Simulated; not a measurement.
# [H2PO2]− (SMILES O=[PH2][O-]): levels of theory compared

Aim: a comparison of 6 runs (UPBE/STO-3G, UPBE0/STO-3G, MP2/STO-3G, BCCD(T)/STO-3G, CCSDTQ/STO-3G, CCSD/STO-3G) of [H2PO2]−. 

Program for the calculation: unnamed code.

5 further runs of the same task are left out: 4 that didn't finish, 1 set aside as unsound or not needed.

## 1. The molecule

The species is [H2PO2]− (5 atoms), meant as a singlet with charge -1. As SMILES, `O=[PH2][O-]`. The P2–O1 distance was set to 3.696 Å, away from the relaxed value. At this shape a bond of the SMILES string is far longer than usual.

Bond lengths: P2–O3 1.478 Å, P2–H4 1.412 Å, P2–H5 1.412 Å. Angles: O3–P2–H4 110.1°, O3–P2–H5 110.1°, H4–P2–H5 95.5°.

## 2. A single-point energy at UPBE/STO-3G (run 1)

The input, molecule.yaml:

```yaml
crystal:
  periodic: [false, false, false]
  atoms:
    - {symbol: O, position_ang: [-1.460375, 1.089276, 3.261617]}
    - {symbol: P, position_ang: [0.023990, -0.029410, 0.067110]}
    - {symbol: O, position_ang: [1.087130, -1.056140, 0.105400]}
    - {symbol: H, position_ang: [-0.993470, -0.417790, -0.831230]}
    - {symbol: H, position_ang: [0.452100, 1.085290, -0.686190]}
basis:
  gaussian: {orbitals: STO-3G}
total_charge: -1
magnetization: {spin_polarized: true, initial_magnetization: 0}
hamiltonian: {xc: pbe}
accuracy: high
```

Command:

```bash
$ dft run molecule.yaml --threads 1 --pin off --max-ram 2610MiB --events-out events.jsonl --progress --plain --runs-dir runs
```

Log:

```text
Warning: RAYON_NUM_THREADS=1 ignored (pool sized by the plan → 1); use --threads N
Functional definition: PBE
  name "PBE"
  parameter kappa = 0.804
  parameter beta = 0.06672455060314922
  exchange = pbe_x(kappa = kappa, mu = beta*pi^2/3)
  correlation = pbe_c(beta = beta)
346 factors; integrals over basis functions are off by at most 2.4e-8 eV
mean field evaluation 1: about -13196.9497 eV, gradient 2.0e1 eV
mean field evaluation 2: about -12647.9919 eV, gradient 1.5e1 eV
mean field evaluation 4: about -13169.1216 eV, gradient 6.5e1 eV
mean field evaluation 8: about -13231.1268 eV, gradient 1.7e-1 eV
mean field evaluation 16: about -13228.8196 eV, gradient 1.7e1 eV
mean field evaluation 32: about -13232.8147 eV, gradient 1.5e-3 eV
mean field evaluation 64: about -13232.8151 eV, gradient 2.1e-3 eV
mean field evaluation 96: about -13232.5002 eV, gradient 3.7e0 eV
mean field evaluation 128: about -13231.1330 eV, gradient 1.3e0 eV
mean field evaluation 160: about -13232.8140 eV, gradient 2.8e-3 eV
mean field -13232.81474868 eV, -486.2969724900 hartree, gradient 9.3e-8 eV, S^2 1.000328; 10 other end points of the search recorded, 0 dependent functions left out
reference -13232.81475022 eV, -486.2969725464 hartree; 17, 17 occupied and 4, 4 virtual orbitals, 346 factors
Total energy: -13232.81475022 eV, -486.2969725464 hartree
```

It took 26 s on 1 thread of Arm Neoverse V1, shared host; peak memory 0.13 GiB.

## 3. The energy at UPBE0/STO-3G (run 2)

The input, in.yaml:

```yaml
crystal:
  periodic: [false, false, false]
  atoms:
    - {symbol: O, position_ang: [-1.460375, 1.089276, 3.261617]}
    - {symbol: P, position_ang: [0.023990, -0.029410, 0.067110]}
    - {symbol: O, position_ang: [1.087130, -1.056140, 0.105400]}
    - {symbol: H, position_ang: [-0.993470, -0.417790, -0.831230]}
    - {symbol: H, position_ang: [0.452100, 1.085290, -0.686190]}
basis:
  gaussian: {orbitals: STO-3G}
total_charge: -1
magnetization: {spin_polarized: true}
hamiltonian: {xc: pbe0}
accuracy: high
```

Command:

```bash
$ dft run in.yaml --threads 1 --pin off --max-ram 2610MiB --events-out events.jsonl --progress --plain --runs-dir runs
```

Log:

```text
Warning: RAYON_NUM_THREADS=1 ignored (pool sized by the plan → 1); use --threads N
Functional definition: PBE0
  name "PBE0"
  parameter a = 0.25
[... 2 set-up lines as earlier in the session ...]
  exchange = (1 - a)*pbe_x(kappa = kappa, mu = beta*pi^2/3) + a*exact_x
[... 1 set-up line as earlier in the session ...]
346 factors; integrals over basis functions are off by at most 2.4e-8 eV
mean field evaluation 1: about -13200.2015 eV, gradient 1.6e1 eV
mean field evaluation 2: about -12651.3249 eV, gradient 1.6e1 eV
mean field evaluation 4: about -13186.1970 eV, gradient 4.6e1 eV
mean field evaluation 8: about -13232.4511 eV, gradient 1.3e-1 eV
mean field evaluation 16: about -13234.3706 eV, gradient 7.2e-1 eV
mean field evaluation 32: about -13234.4241 eV, gradient 4.4e-5 eV
mean field evaluation 64: about -13234.3719 eV, gradient 4.4e-1 eV
mean field -13234.42411473 eV, -486.3561156016 hartree, gradient 3.0e-8 eV, S^2 1.001135; 7 other end points of the search recorded, 0 dependent functions left out
reference -13234.42411588 eV, -486.3561156438 hartree; 17, 17 occupied and 4, 4 virtual orbitals, 346 factors
Total energy: -13234.42411588 eV, -486.3561156438 hartree
```

Wall time 14 s (1 thread of Arm Neoverse V1, shared host); peak memory 0.13 GiB.

Runs 3 to 5 aren't shown in full; the table further down has their settings and results.

## 4. A single-point energy at CCSD/STO-3G (run 6)

The input, molecule.yaml:

```yaml
crystal:
  periodic: [false, false, false]
  atoms:
    - symbol: O
      position_ang: [-1.460375, 1.089276, 3.261617]
    - symbol: P
      position_ang: [0.023990, -0.029410, 0.067110]
    - symbol: O
      position_ang: [1.087130, -1.056140, 0.105400]
    - symbol: H
      position_ang: [-0.993470, -0.417790, -0.831230]
    - symbol: H
      position_ang: [0.452100, 1.085290, -0.686190]
basis:
  gaussian:
    orbitals: STO-3G
total_charge: -1
correlation:
  method: ccsd
  frozen_orbitals: {H: 0, O: 1, P: 5}
accuracy: high
scf:
  omitted_lower_state_checks: [cluster_reference, increment]
```

Command:

```bash
$ dft run molecule.yaml --threads 1 --pin off --max-ram 2610MiB --events-out events.jsonl --progress --plain --runs-dir runs
```

Log:

```text
Warning: RAYON_NUM_THREADS=1 ignored (pool sized by the plan → 1); use --threads N
[... 15 lines left out ...]
7 core orbitals not correlated: weight in the atoms' cores, before any rotation towards them, 1.000 or more for the frozen orbitals, at most 0.000 for the correlated occupied ones
[... 254 lines left out ...]
Total energy: -13208.26436427 eV, -485.3947625039 hartree
Checks for a lower state left out: cluster_reference, increment
```

Run time: 0.8 s. Hardware: 1 thread of Arm Neoverse V1, shared host.

## 5. Overview of the runs

```
run           level  frozen core orbitals  energy (Eh)  wall time
  1     UPBE/STO-3G                     –  -486.296973       26 s
  2    UPBE0/STO-3G                     –  -486.356116       14 s
  3      MP2/STO-3G                     7  -485.345431     0.42 s
  4  BCCD(T)/STO-3G                     7  -485.399368      1.1 s
  5   CCSDTQ/STO-3G                     7  -485.399717       59 s
  6     CCSD/STO-3G                     7  -485.394763      0.8 s
```

## 6. Results

| quantity | value |
| --- | --- |
| run 6: total energy | -485.39476 Eh |
| run 6: correlation energy (7 core orbitals frozen) | -129.7 mEh |
| run 6: T1 diagnostic | 0.017 |

What this shows: Totals of different functionals can't be ranked against each other. In runs 3, 4, 5, 6 the log says that unrestricted orbitals would lower the reference, so the values rest on an unstable closed-shell determinant (other closed-shell runs at this shape may share the fault). In runs 1, 2, 3, 4, 5, 6 the basis is minimal, so the values are rough. Spin contamination of the reference: run 2 ⟨S²⟩ = 1.00, run 1 ⟨S²⟩ = 1.00. Where it is this large, the reference is a mixture of spin states, and values that rest on it are in doubt. All runs together took 1.7 min, the longest 59 s.
